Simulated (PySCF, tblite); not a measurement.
# C₅H₈O₃: Lewis adducts, part 2 of 2

tblite 0.8.0 and PySCF 2.14.0. Atoms count from 0. Earlier steps stand in the parts before.

## Step 11: Single point (C5H8O3): HSE06/ma-def2-SVP

Geometry: PBE0-D3(BJ)/ma-def2-SVP.

The job: settings as JSON, then the geometry in Å.

```
{"job": {"kind": "sp", "xc": "HSE06", "basis": "ma-def2-SVP", "grid": 2}, "charge": 0, "multiplicity": 1}
C      2.128309    -0.061842     0.199283
C      0.873819     0.788611     0.076382
C     -0.370966     0.064466     0.550705
C     -0.839822    -1.080927    -0.368234
O     -2.109377    -0.659998    -0.827955
C     -2.458537     0.516934    -0.272795
O     -3.477469     1.089644    -0.482156
O     -1.487569     0.947243     0.551917
H      2.301018    -0.373810     1.241485
H      3.015288     0.498770    -0.128234
H      2.074490    -0.973573    -0.416707
H      0.718487     1.108309    -0.968304
H      0.977051     1.709134     0.672088
H     -0.229208    -0.286404     1.586092
H     -0.947408    -2.041300     0.156989
H     -0.176833    -1.222427    -1.235370
```

Log:

```text
coarse grid: 13648 points
cycle   1  E = -420.0459899145  dE =  1.346e+00  |g| = 9.791e-01  |ddm| = 4.929e+00
cycle   2  E = -419.5929681462  dE =  4.530e-01  |g| = 1.820e+00  |ddm| = 5.255e+00
cycle   3  E = -420.2092795858  dE = -6.163e-01  |g| = 3.306e-01  |ddm| = 3.864e+00
cycle   4  E = -420.2301430616  dE = -2.086e-02  |g| = 8.308e-02  |ddm| = 4.412e-01
cycle   5  E = -420.2312848553  dE = -1.142e-03  |g| = 1.967e-02  |ddm| = 8.445e-02
cycle   6  E = -420.2313754878  dE = -9.063e-05  |g| = 5.913e-03  |ddm| = 3.160e-02
cycle   7  E = -420.2313832281  dE = -7.740e-06  |g| = 1.193e-03  |ddm| = 9.573e-03
final grid: 132640 points
cycle   8  E = -420.3094124753  dE = -4.476e-05  |g| = 5.682e-03  |ddm| = 1.076e-01
cycle   9  E = -420.3094058536  dE =  6.622e-06  |g| = 7.855e-03  |ddm| = 1.715e-02
cycle  10  E = -420.3094204750  dE = -1.462e-05  |g| = 9.732e-04  |ddm| = 1.201e-02
cycle  11  E = -420.3094207317  dE = -2.566e-07  |g| = 2.902e-04  |ddm| = 1.589e-03
cycle  12  E = -420.3094207454  dE = -1.371e-08  |g| = 1.177e-04  |ddm| = 5.121e-04
cycle  13  E = -420.3094207479  dE = -2.490e-09  |g| = 4.008e-05  |ddm| = 1.625e-04
converged SCF energy = -420.3094207479
```

It took 17 s on 1 thread of Intel Xeon 6975P-C, shared host; peak memory 0.91 GiB.

## Step 12: Single point (C₅H₉O₃−): HSE06/ma-def2-SVP

Geometry: PBE0-D3(BJ)/ma-def2-SVP.

The job: settings as JSON, then the geometry in Å.

```
{"job": {"kind": "sp", "xc": "HSE06", "basis": "ma-def2-SVP", "grid": 2}, "charge": -1, "multiplicity": 1}
C      2.050585    -0.236019     0.642565
C      1.007476     0.765980     0.168745
C     -0.427438     0.293944     0.369307
C     -0.805335    -0.947430    -0.450790
O     -2.174168    -0.855989    -0.588412
C     -2.509403     0.578363    -0.830272
O     -3.649795     0.929763    -0.494595
O     -1.343396     1.244977    -0.033964
H      1.900153    -0.492205     1.705205
H      3.075701     0.156087     0.537958
H      1.997798    -1.177138     0.071007
H      1.146116     0.992658    -0.903362
H      1.129788     1.723873     0.702880
H     -0.556163     0.049181     1.453472
H     -0.534954    -1.898884     0.041707
H     -0.276020    -0.911863    -1.435900
H     -2.177760     0.763302    -1.896592
```

Log:

```text
coarse grid: 14272 points
cycle   1  E = -420.5721283669  dE =  1.048e+00  |g| = 1.104e+00  |ddm| = 4.777e+00
cycle   2  E = -415.3139339564  dE =  5.258e+00  |g| = 3.205e+00  |ddm| = 9.477e+02
cycle   3  E = -420.5884645594  dE = -5.275e+00  |g| = 9.813e-01  |ddm| = 9.474e+02
cycle   4  E = -420.8004879861  dE = -2.120e-01  |g| = 3.044e-01  |ddm| = 1.111e+00
cycle   5  E = -420.8184456331  dE = -1.796e-02  |g| = 2.470e-01  |ddm| = 1.413e+00
cycle   6  E = -420.8304048720  dE = -1.196e-02  |g| = 4.938e-02  |ddm| = 4.812e-01
cycle   7  E = -420.8308880073  dE = -4.831e-04  |g| = 1.472e-02  |ddm| = 1.137e-01
cycle   8  E = -420.8309275417  dE = -3.953e-05  |g| = 5.646e-03  |ddm| = 3.792e-02
cycle   9  E = -420.8309335549  dE = -6.013e-06  |g| = 1.881e-03  |ddm| = 1.506e-02
final grid: 138016 points
cycle  10  E = -420.9101741555  dE = -4.517e-05  |g| = 5.804e-03  |ddm| = 1.096e-01
cycle  11  E = -420.9101651585  dE =  8.997e-06  |g| = 8.745e-03  |ddm| = 2.389e-02
cycle  12  E = -420.9101818046  dE = -1.665e-05  |g| = 1.204e-03  |ddm| = 1.490e-02
cycle  13  E = -420.9101821257  dE = -3.211e-07  |g| = 1.962e-04  |ddm| = 2.930e-03
cycle  14  E = -420.9101821482  dE = -2.254e-08  |g| = 8.577e-05  |ddm| = 6.064e-04
cycle  15  E = -420.9101821496  dE = -1.350e-09  |g| = 3.428e-05  |ddm| = 3.446e-04
converged SCF energy = -420.9101821496
```

It took 20 s on 1 thread of Intel Xeon 6975P-C, shared host; peak memory 0.89 GiB.

## Step 13: Single point (H−): HSE06/aug-cc-pVQZ

Geometry: atom.

The job: settings as JSON, then the geometry in Å.

```
{"job": {"kind": "sp", "xc": "HSE06", "basis": "aug-cc-pVQZ", "grid": 2}, "charge": -1, "multiplicity": 1}
H      0.000000     0.000000     0.000000
```

Log:

```text
coarse grid: 624 points
cycle   1  E = -0.4726034019  dE = -4.622e-02  |g| = 2.302e-01  |ddm| = 7.294e-01
cycle   2  E = -0.4483687065  dE =  2.423e-02  |g| = 2.135e-01  |ddm| = 2.689e+00
cycle   3  E = -0.5275328040  dE = -7.916e-02  |g| = 4.943e-02  |ddm| = 2.062e+00
cycle   4  E = -0.5298675336  dE = -2.335e-03  |g| = 1.072e-02  |ddm| = 1.670e-01
cycle   5  E = -0.5299696253  dE = -1.021e-04  |g| = 1.979e-03  |ddm| = 3.531e-02
cycle   6  E = -0.5299729548  dE = -3.330e-06  |g| = 3.153e-04  |ddm| = 7.169e-03
final grid: 5376 points
cycle   7  E = -0.5298067846  dE = -3.477e-06  |g| = 1.379e-03  |ddm| = 2.754e-02
cycle   8  E = -0.5298064514  dE =  3.332e-07  |g| = 1.440e-03  |ddm| = 1.043e-02
cycle   9  E = -0.5298082844  dE = -1.833e-06  |g| = 8.701e-05  |ddm| = 7.041e-03
cycle  10  E = -0.5298082907  dE = -6.319e-09  |g| = 8.502e-06  |ddm| = 3.929e-04
converged SCF energy = -0.5298082907
```

Run time: 0.08 s. Hardware: 1 thread of Intel Xeon 6975P-C, shared host.

## Step 14: Lewis adducts: HSE06/ma-def2-SVP

This step combines the energies above: geometries from PBE0-D3(BJ)/ma-def2-SVP, zero-point and thermal terms from GFN2-xTB.

The job: settings as JSON, then the geometry in Å.

```
{"job": {"kind": "la", "atoms": [5], "partners": ["H-", "OH-"], "geom": {"xc": "PBE0", "basis": "ma-def2-SVP", "d3": "d3bj", "grid": 1}, "level": {"xc": "HSE06", "basis": "ma-def2-SVP"}}, "charge": 0, "multiplicity": 1}
C      2.128309    -0.061842     0.199283
C      0.873819     0.788611     0.076382
C     -0.370966     0.064466     0.550705
C     -0.839822    -1.080927    -0.368234
O     -2.109377    -0.659998    -0.827955
C     -2.458537     0.516934    -0.272795
O     -3.477469     1.089644    -0.482156
O     -1.487569     0.947243     0.551917
H      2.301018    -0.373810     1.241485
H      3.015288     0.498770    -0.128234
H      2.074490    -0.973573    -0.416707
H      0.718487     1.108309    -0.968304
H      0.977051     1.709134     0.672088
H     -0.229208    -0.286404     1.586092
H     -0.947408    -2.041300     0.156989
H     -0.176833    -1.222427    -1.235370
```

Output (the driver's rows laid out field by field):

```text
Lewis adducts, HSE06/ma-def2-SVP // PBE0-D3(BJ)/ma-def2-SVP

row 1
  formula                 C5H9O3
  charge                  -1
  multiplicity            1
  smiles                  CC[C@@H]1CO[C@@H]([O-])O1
  kept                    yes
  pieces                  1
  point_group             C1
  partner                 H-
  start_atom              5
  bound_to                5 C 1.132
  nearest                 5 C 1.132
  parent_bonds_kept       yes
  electronic              186.29
  enthalpy                173.03
  free_energy             142.2
  partner_charge          0.011
```

It took 37 s on 1 thread of Intel Xeon 6975P-C, shared host.

Energy given off on binding (kJ/mol, gas phase, 298 K for the thermal columns):

```tsv
partner	nearest atom	electronic	enthalpy	free energy
H-	C5, 1.13 Å	186.3	173.0	142.2
```

## Step 15: Summary of results

The summary covers parts 1 to 2.

```
                                             quantity                  value
            strongest single infrared mode (GFN2-xTB)  1858 cm⁻¹, 786 km/mol
                         zero-point energy (GFN2-xTB)          80.4 kcal/mol
                                          point group                     C1
                 rotational constants (main isotopes)   5.37, 1.31, 1.14 GHz
binding enthalpy (−ΔH), H- (wB97X-D3(BJ)/ma-def2-SVP)           167.4 kJ/mol
       binding enthalpy (−ΔH), H- (HSE06/ma-def2-SVP)           173.0 kJ/mol
```

**Reading.** No mode is imaginary among the 42: a minimum at this level. The strongest single mode, at 1858 cm⁻¹, moves mainly C5 and O6. Unscaled tight-binding wavenumbers are off by several per cent, some by more. Its intensities can rank the bands wrongly. Relaxing lowered the energy by 0.026 eV in 4 steps; the close pair that moved most is C0–H10, from 1.087 to 1.102 Å (PBE0/ma-def2-SVP). The binding enthalpy (−ΔH) at H- is 167.4 kJ/mol at wB97X-D3(BJ)/ma-def2-SVP; zero-point and thermal terms move it by -13.2 kJ/mol from the electronic value.
